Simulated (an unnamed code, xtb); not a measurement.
Molecule: CF₂, net charge 0, singlet state. SMILES: F[C]F
Coordinates optimised at B3LYP-D3(BJ)/def2-TZVP (unnamed code):
```xyz
3

F     -1.0201    -0.2528     0.0305
C     -0.0313     0.5961     0.0011
F      1.0410    -0.1446    -0.0312
```
Charge 0, spin multiplicity 1.

Harmonic wavenumbers from GFN2-xTB (xtb, at its own minimum), cm⁻¹: 588, 1133, 1294.

Task: Give the harmonic wavenumbers at B3LYP-D3(BJ)/def2-TZVP (unnamed code, finite differences of forces, unscaled).

Result: 669, 1110, 1227 cm⁻¹. Zero-point energy 4.3 kcal/mol.

Task: From these and the geometry, give the ideal-gas thermochemistry at 298.15 K and 1 atm (rigid rotor, harmonic oscillator).

Result: Point group C2v, rotational symmetry number 2. Rotational constants 87.43, 12.48, 10.92 GHz. S(trans) 37.65, S(rot) 19.45, S(vib) 0.44, S(elec, spin only) 0.00, S 57.5 cal/(mol K). H(298) - H(0) 2.47 kcal/mol; G - E(el) -10.4 kcal/mol.
